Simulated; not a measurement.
Input file:

```yaml
crystal:
  periodic: [false, false, false]
  atoms:
    - {symbol: C, position_ang: [0.000000, 0.000000, 0.362737]}
    - {symbol: Na, position_ang: [0.000000, 0.000000, -1.827483]}
    - {symbol: H, position_ang: [0.000000, 0.000000, 1.464746]}
basis:
  gaussian: {orbitals: cc-pVDZ}
magnetization: {spin_polarized: true, initial_magnetization: 2}
hamiltonian: {xc: {name: PBE0}}
output: {forces: true, orbitals: {seedname: orbitals}}
```

```sh
$ dft run in.yaml --threads 1 --pin off --events-out ev --progress --plain --max-ram 2393MiB
```

The program prints:

```
344 factors; integrals over basis functions are off by at most 8.8e-4 eV
mean field evaluation 1: about -5458.0965 eV, gradient 2.0e1 eV
mean field evaluation 2: about -5442.0513 eV, gradient 4.0e1 eV
mean field evaluation 4: about -5461.0469 eV, gradient 4.5e-1 eV
mean field evaluation 8: about -5461.0916 eV, gradient 3.5e-2 eV
mean field evaluation 16: about -5461.0917 eV, gradient 8.0e-5 eV
mean field -5461.09168457 eV, -200.6914177469 hartree, gradient 8.0e-5 eV, S^2 2.011030; 0 other end points of the search recorded, 0 dependent functions left out
the calculation of the forces begins
reference -5461.09173700 eV, -200.6914196738 hartree; 10, 8 occupied and 27, 29 virtual orbitals, 344 factors
Total energy: -5461.09173700 eV, -200.6914196738 hartree
Atom 0 at     0.000000     0.000000     0.362737 Å, force     0.000000     0.000000    -0.393968 eV/Å
Atom 1 at     0.000000     0.000000    -1.827483 Å, force    -0.000000    -0.000000    -0.025188 eV/Å
Atom 2 at     0.000000     0.000000     1.464746 Å, force    -0.000000    -0.000000     0.419156 eV/Å
Dipole moment:     0.000000    -0.000000    -1.364015 e Å
```

Forces (eV/Å):
```
C    0.000  0.000 -0.394
Na   0.000  0.000 -0.025
H    0.000  0.000  0.419
```

Ran on 1 thread of Arm Neoverse V2, shared host: 1.5 s wall, 0.09 GiB peak host memory.
